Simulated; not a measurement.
Molecular dynamics of CH4AlO, charge -1

The input (input.yaml):

```yaml
crystal:
  periodic: [false, false, false]
  atoms:
    - { symbol: C, position_ang: [-1.197766, 0.358291, -0.577089] }
    - { symbol: Al, position_ang: [0.299024, 0.112557, 0.285467] }
    - { symbol: O, position_ang: [1.344756, -1.289716, 0.021795] }
    - { symbol: H, position_ang: [-1.611955, -0.310814, -1.33198] }
    - { symbol: H, position_ang: [-1.855555, 1.215933, -0.428694] }
    - { symbol: H, position_ang: [0.915915, 1.018368, 1.350031] }
    - { symbol: H, position_ang: [2.10557, -1.104608, 0.68046] }
total_charge: -1
basis:
  gaussian: { orbitals: STO-3G }
hamiltonian:
  xc: pbe0
md:
  timestep: 0.5
  n_steps: 150
  ensemble: nve
  temperature: 400.0
  initial_velocities: maxwell_boltzmann
  seed: 765308
scf:
  lower_state_search: "off"
```

Run as:

```bash
$ dft run input.yaml --threads 1 --pin off --max-ram 2048MiB --backend cpu --events-out ev --progress --plain --runs-dir out
```

It starts from a relaxed structure.

Output, in part (one step line in 2, the closing report, with atoms numbered from 0):

```
md step     0: t =     0.00 fs  T =   400.0 K  F+E_penalty+E_count = -9613.45141293 eV  E_kin = 0.258520 eV  conserved = -9613.19289294 eV  (11 SCF iters)
md step     2: t =     1.00 fs  T =   357.7 K  F+E_penalty+E_count = -9613.42349481 eV  E_kin = 0.231163 eV  conserved = -9613.19233173 eV  (18 SCF iters)
md step     4: t =     2.00 fs  T =   277.7 K  F+E_penalty+E_count = -9613.37097851 eV  E_kin = 0.179508 eV  conserved = -9613.19147073 eV  (18 SCF iters)
md step     6: t =     3.00 fs  T =   235.0 K  F+E_penalty+E_count = -9613.34326940 eV  E_kin = 0.151889 eV  conserved = -9613.19138002 eV  (18 SCF iters)
md step     8: t =     4.00 fs  T =   240.5 K  F+E_penalty+E_count = -9613.34733280 eV  E_kin = 0.155409 eV  conserved = -9613.19192352 eV  (18 SCF iters)
md step    10: t =     5.00 fs  T =   247.9 K  F+E_penalty+E_count = -9613.35253582 eV  E_kin = 0.160221 eV  conserved = -9613.19231491 eV  (18 SCF iters)
md step    12: t =     6.00 fs  T =   222.9 K  F+E_penalty+E_count = -9613.33618642 eV  E_kin = 0.144073 eV  conserved = -9613.19211306 eV  (18 SCF iters)
md step    14: t =     7.00 fs  T =   183.4 K  F+E_penalty+E_count = -9613.31017748 eV  E_kin = 0.118550 eV  conserved = -9613.19162748 eV  (18 SCF iters)
md step    16: t =     8.00 fs  T =   168.4 K  F+E_penalty+E_count = -9613.30061078 eV  E_kin = 0.108855 eV  conserved = -9613.19175597 eV  (18 SCF iters)
md step    18: t =     9.00 fs  T =   167.5 K  F+E_penalty+E_count = -9613.30054645 eV  E_kin = 0.108244 eV  conserved = -9613.19230247 eV  (18 SCF iters)
md step    20: t =    10.00 fs  T =   138.6 K  F+E_penalty+E_count = -9613.28173347 eV  E_kin = 0.089554 eV  conserved = -9613.19217947 eV  (18 SCF iters)
md step    22: t =    11.00 fs  T =    91.1 K  F+E_penalty+E_count = -9613.25046204 eV  E_kin = 0.058868 eV  conserved = -9613.19159357 eV  (13 SCF iters)
md step    24: t =    12.00 fs  T =    72.5 K  F+E_penalty+E_count = -9613.23832320 eV  E_kin = 0.046841 eV  conserved = -9613.19148240 eV  (14 SCF iters)
md step    26: t =    13.00 fs  T =    94.3 K  F+E_penalty+E_count = -9613.25275965 eV  E_kin = 0.060960 eV  conserved = -9613.19179936 eV  (13 SCF iters)
md step    28: t =    14.00 fs  T =   129.5 K  F+E_penalty+E_count = -9613.27574825 eV  E_kin = 0.083677 eV  conserved = -9613.19207117 eV  (19 SCF iters)
md step    30: t =    15.00 fs  T =   151.4 K  F+E_penalty+E_count = -9613.29000941 eV  E_kin = 0.097857 eV  conserved = -9613.19215239 eV  (19 SCF iters)
md step    32: t =    16.00 fs  T =   153.6 K  F+E_penalty+E_count = -9613.29119226 eV  E_kin = 0.099258 eV  conserved = -9613.19193475 eV  (19 SCF iters)
md step    34: t =    17.00 fs  T =   156.4 K  F+E_penalty+E_count = -9613.29272685 eV  E_kin = 0.101110 eV  conserved = -9613.19161728 eV  (19 SCF iters)
md step    36: t =    18.00 fs  T =   185.7 K  F+E_penalty+E_count = -9613.31177116 eV  E_kin = 0.120030 eV  conserved = -9613.19174100 eV  (18 SCF iters)
md step    38: t =    19.00 fs  T =   232.4 K  F+E_penalty+E_count = -9613.34224886 eV  E_kin = 0.150184 eV  conserved = -9613.19206479 eV  (18 SCF iters)
md step    40: t =    20.00 fs  T =   269.6 K  F+E_penalty+E_count = -9613.36640896 eV  E_kin = 0.174242 eV  conserved = -9613.19216709 eV  (18 SCF iters)
md step    42: t =    21.00 fs  T =   284.8 K  F+E_penalty+E_count = -9613.37633422 eV  E_kin = 0.184094 eV  conserved = -9613.19224009 eV  (18 SCF iters)
md step    44: t =    22.00 fs  T =   272.6 K  F+E_penalty+E_count = -9613.36834613 eV  E_kin = 0.176189 eV  conserved = -9613.19215698 eV  (18 SCF iters)
md step    46: t =    23.00 fs  T =   242.6 K  F+E_penalty+E_count = -9613.34862173 eV  E_kin = 0.156796 eV  conserved = -9613.19182565 eV  (18 SCF iters)
md step    48: t =    24.00 fs  T =   223.4 K  F+E_penalty+E_count = -9613.33605887 eV  E_kin = 0.144399 eV  conserved = -9613.19166004 eV  (18 SCF iters)
md step    50: t =    25.00 fs  T =   229.2 K  F+E_penalty+E_count = -9613.34003651 eV  E_kin = 0.148143 eV  conserved = -9613.19189384 eV  (18 SCF iters)
md step    52: t =    26.00 fs  T =   241.3 K  F+E_penalty+E_count = -9613.34807495 eV  E_kin = 0.155920 eV  conserved = -9613.19215496 eV  (18 SCF iters)
md step    54: t =    27.00 fs  T =   238.4 K  F+E_penalty+E_count = -9613.34615275 eV  E_kin = 0.154087 eV  conserved = -9613.19206547 eV  (18 SCF iters)
md step    56: t =    28.00 fs  T =   227.3 K  F+E_penalty+E_count = -9613.33875049 eV  E_kin = 0.146879 eV  conserved = -9613.19187150 eV  (18 SCF iters)
md step    58: t =    29.00 fs  T =   222.8 K  F+E_penalty+E_count = -9613.33596706 eV  E_kin = 0.144022 eV  conserved = -9613.19194548 eV  (18 SCF iters)
md step    60: t =    30.00 fs  T =   216.7 K  F+E_penalty+E_count = -9613.33232585 eV  E_kin = 0.140078 eV  conserved = -9613.19224820 eV  (18 SCF iters)
md step    62: t =    31.00 fs  T =   182.9 K  F+E_penalty+E_count = -9613.31044643 eV  E_kin = 0.118203 eV  conserved = -9613.19224372 eV  (18 SCF iters)
md step    64: t =    32.00 fs  T =   123.0 K  F+E_penalty+E_count = -9613.27119806 eV  E_kin = 0.079482 eV  conserved = -9613.19171597 eV  (18 SCF iters)
md step    66: t =    33.00 fs  T =    82.6 K  F+E_penalty+E_count = -9613.24467490 eV  E_kin = 0.053402 eV  conserved = -9613.19127242 eV  (13 SCF iters)
md step    68: t =    34.00 fs  T =    99.8 K  F+E_penalty+E_count = -9613.25604039 eV  E_kin = 0.064531 eV  conserved = -9613.19150944 eV  (13 SCF iters)
md step    70: t =    35.00 fs  T =   153.3 K  F+E_penalty+E_count = -9613.29130348 eV  E_kin = 0.099065 eV  conserved = -9613.19223865 eV  (19 SCF iters)
md step    72: t =    36.00 fs  T =   180.8 K  F+E_penalty+E_count = -9613.30942676 eV  E_kin = 0.116873 eV  conserved = -9613.19255381 eV  (18 SCF iters)
md step    74: t =    37.00 fs  T =   158.5 K  F+E_penalty+E_count = -9613.29438070 eV  E_kin = 0.102425 eV  conserved = -9613.19195569 eV  (18 SCF iters)
md step    76: t =    38.00 fs  T =   137.3 K  F+E_penalty+E_count = -9613.28008481 eV  E_kin = 0.088716 eV  conserved = -9613.19136858 eV  (18 SCF iters)
md step    78: t =    39.00 fs  T =   166.1 K  F+E_penalty+E_count = -9613.29903418 eV  E_kin = 0.107338 eV  conserved = -9613.19169577 eV  (18 SCF iters)
md step    80: t =    40.00 fs  T =   218.7 K  F+E_penalty+E_count = -9613.33367433 eV  E_kin = 0.141368 eV  conserved = -9613.19230638 eV  (18 SCF iters)
md step    82: t =    41.00 fs  T =   242.3 K  F+E_penalty+E_count = -9613.34896179 eV  E_kin = 0.156617 eV  conserved = -9613.19234455 eV  (18 SCF iters)
md step    84: t =    42.00 fs  T =   231.0 K  F+E_penalty+E_count = -9613.34121092 eV  E_kin = 0.149301 eV  conserved = -9613.19191012 eV  (18 SCF iters)
md step    86: t =    43.00 fs  T =   221.0 K  F+E_penalty+E_count = -9613.33448550 eV  E_kin = 0.142845 eV  conserved = -9613.19164066 eV  (18 SCF iters)
md step    88: t =    44.00 fs  T =   235.4 K  F+E_penalty+E_count = -9613.34399800 eV  E_kin = 0.152126 eV  conserved = -9613.19187154 eV  (18 SCF iters)
md step    90: t =    45.00 fs  T =   254.6 K  F+E_penalty+E_count = -9613.35678605 eV  E_kin = 0.164553 eV  conserved = -9613.19223351 eV  (18 SCF iters)
md step    92: t =    46.00 fs  T =   249.5 K  F+E_penalty+E_count = -9613.35337267 eV  E_kin = 0.161265 eV  conserved = -9613.19210813 eV  (18 SCF iters)
md step    94: t =    47.00 fs  T =   231.2 K  F+E_penalty+E_count = -9613.34108428 eV  E_kin = 0.149399 eV  conserved = -9613.19168556 eV  (18 SCF iters)
md step    96: t =    48.00 fs  T =   234.0 K  F+E_penalty+E_count = -9613.34292623 eV  E_kin = 0.151230 eV  conserved = -9613.19169582 eV  (18 SCF iters)
md step    98: t =    49.00 fs  T =   258.2 K  F+E_penalty+E_count = -9613.35894302 eV  E_kin = 0.166848 eV  conserved = -9613.19209463 eV  (18 SCF iters)
md step   100: t =    50.00 fs  T =   269.3 K  F+E_penalty+E_count = -9613.36645620 eV  E_kin = 0.174068 eV  conserved = -9613.19238815 eV  (18 SCF iters)
md step   102: t =    51.00 fs  T =   241.5 K  F+E_penalty+E_count = -9613.34835576 eV  E_kin = 0.156094 eV  conserved = -9613.19226209 eV  (18 SCF iters)
md step   104: t =    52.00 fs  T =   186.0 K  F+E_penalty+E_count = -9613.31204306 eV  E_kin = 0.120215 eV  conserved = -9613.19182840 eV  (18 SCF iters)
md step   106: t =    53.00 fs  T =   140.4 K  F+E_penalty+E_count = -9613.28232158 eV  E_kin = 0.090760 eV  conserved = -9613.19156129 eV  (18 SCF iters)
md step   108: t =    54.00 fs  T =   129.1 K  F+E_penalty+E_count = -9613.27511153 eV  E_kin = 0.083460 eV  conserved = -9613.19165201 eV  (19 SCF iters)
md step   110: t =    55.00 fs  T =   146.3 K  F+E_penalty+E_count = -9613.28639445 eV  E_kin = 0.094543 eV  conserved = -9613.19185177 eV  (19 SCF iters)
md step   112: t =    56.00 fs  T =   173.8 K  F+E_penalty+E_count = -9613.30439329 eV  E_kin = 0.112346 eV  conserved = -9613.19204714 eV  (18 SCF iters)
md step   114: t =    57.00 fs  T =   192.6 K  F+E_penalty+E_count = -9613.31671027 eV  E_kin = 0.124477 eV  conserved = -9613.19223295 eV  (18 SCF iters)
md step   116: t =    58.00 fs  T =   187.3 K  F+E_penalty+E_count = -9613.31317533 eV  E_kin = 0.121047 eV  conserved = -9613.19212829 eV  (18 SCF iters)
md step   118: t =    59.00 fs  T =   167.5 K  F+E_penalty+E_count = -9613.30005289 eV  E_kin = 0.108278 eV  conserved = -9613.19177492 eV  (18 SCF iters)
md step   120: t =    60.00 fs  T =   162.1 K  F+E_penalty+E_count = -9613.29645071 eV  E_kin = 0.104761 eV  conserved = -9613.19168929 eV  (18 SCF iters)
md step   122: t =    61.00 fs  T =   178.6 K  F+E_penalty+E_count = -9613.30737644 eV  E_kin = 0.115460 eV  conserved = -9613.19191596 eV  (18 SCF iters)
md step   124: t =    62.00 fs  T =   198.6 K  F+E_penalty+E_count = -9613.32039977 eV  E_kin = 0.128342 eV  conserved = -9613.19205827 eV  (18 SCF iters)
md step   126: t =    63.00 fs  T =   208.8 K  F+E_penalty+E_count = -9613.32692106 eV  E_kin = 0.134955 eV  conserved = -9613.19196639 eV  (18 SCF iters)
md step   128: t =    64.00 fs  T =   217.8 K  F+E_penalty+E_count = -9613.33255131 eV  E_kin = 0.140790 eV  conserved = -9613.19176098 eV  (18 SCF iters)
md step   130: t =    65.00 fs  T =   242.9 K  F+E_penalty+E_count = -9613.34879052 eV  E_kin = 0.156958 eV  conserved = -9613.19183265 eV  (18 SCF iters)
md step   132: t =    66.00 fs  T =   276.5 K  F+E_penalty+E_count = -9613.37091101 eV  E_kin = 0.178675 eV  conserved = -9613.19223634 eV  (18 SCF iters)
md step   134: t =    67.00 fs  T =   285.5 K  F+E_penalty+E_count = -9613.37683547 eV  E_kin = 0.184503 eV  conserved = -9613.19233256 eV  (18 SCF iters)
md step   136: t =    68.00 fs  T =   262.5 K  F+E_penalty+E_count = -9613.36152795 eV  E_kin = 0.169648 eV  conserved = -9613.19188017 eV  (18 SCF iters)
md step   138: t =    69.00 fs  T =   245.4 K  F+E_penalty+E_count = -9613.35011451 eV  E_kin = 0.158599 eV  conserved = -9613.19151555 eV  (18 SCF iters)
md step   140: t =    70.00 fs  T =   262.8 K  F+E_penalty+E_count = -9613.36173757 eV  E_kin = 0.169827 eV  conserved = -9613.19191029 eV  (18 SCF iters)
md step   142: t =    71.00 fs  T =   280.8 K  F+E_penalty+E_count = -9613.37401862 eV  E_kin = 0.181472 eV  conserved = -9613.19254674 eV  (18 SCF iters)
md step   144: t =    72.00 fs  T =   246.5 K  F+E_penalty+E_count = -9613.35173642 eV  E_kin = 0.159294 eV  conserved = -9613.19244244 eV  (19 SCF iters)
md step   146: t =    73.00 fs  T =   169.2 K  F+E_penalty+E_count = -9613.30101864 eV  E_kin = 0.109356 eV  conserved = -9613.19166286 eV  (19 SCF iters)
md step   148: t =    74.00 fs  T =   115.9 K  F+E_penalty+E_count = -9613.26611716 eV  E_kin = 0.074902 eV  conserved = -9613.19121553 eV  (14 SCF iters)
md step   150: t =    75.00 fs  T =   125.1 K  F+E_penalty+E_count = -9613.27251307 eV  E_kin = 0.080864 eV  conserved = -9613.19164905 eV  (19 SCF iters)
Total energy: -9613.27252707 eV, -353.2812492598 hartree
Atom 0 at    -1.216573     0.347199    -0.564883 Å, force    -1.121929     0.480278    -0.018502 eV/Å
Atom 1 at     0.317150     0.147047     0.266403 Å, force     0.372901    -0.506449     0.987322 eV/Å
Atom 2 at     1.335776    -1.321855     0.036912 Å, force    -1.037180     0.567590    -0.671007 eV/Å
Atom 3 at    -1.529288    -0.291016    -1.402088 Å, force     0.282565    -0.022862     0.118664 eV/Å
Atom 4 at    -2.069387     1.066121    -0.384405 Å, force     1.356461    -0.503541     0.014829 eV/Å
Atom 5 at     0.917290     0.863894     1.547351 Å, force    -0.484690    -0.189495    -0.928349 eV/Å
Atom 6 at     2.116808    -1.101074     0.633872 Å, force     0.631873     0.174480     0.497043 eV/Å
Dipole moment:     0.586043    -0.105350     0.132848 e Å
```

The run went to its last step. The conserved energy stayed within 0.24 meV per atom of its start (net change 0.18 meV per atom), so the integration is sound. The temperature averaged 0.53 of the 400 K drawn at the start: a run that starts near a minimum puts about half its kinetic energy into the potential. A run of 0.075 ps of so small a system gives no equilibrium averages. Limits of this set-up: minimal basis, an anion without diffuse functions, the dipole of an ion depends on the origin.

The same pairs are bonded in the first frame and the last. Pairs count as bonded within 1.25 times the sum of covalent radii (0.12 Å more for H–H).

Last frame:

```xyz
7
Properties=species:S:1:pos:R:3
C -1.217 0.347 -0.565
Al 0.317 0.147 0.266
O 1.336 -1.322 0.037
H -1.529 -0.291 -1.402
H -2.069 1.066 -0.384
H 0.917 0.864 1.547
H 2.117 -1.101 0.634
```

Time of the run: 75 s on 1 thread of Arm Neoverse V2 (shared host), peak memory 0.071 GiB.
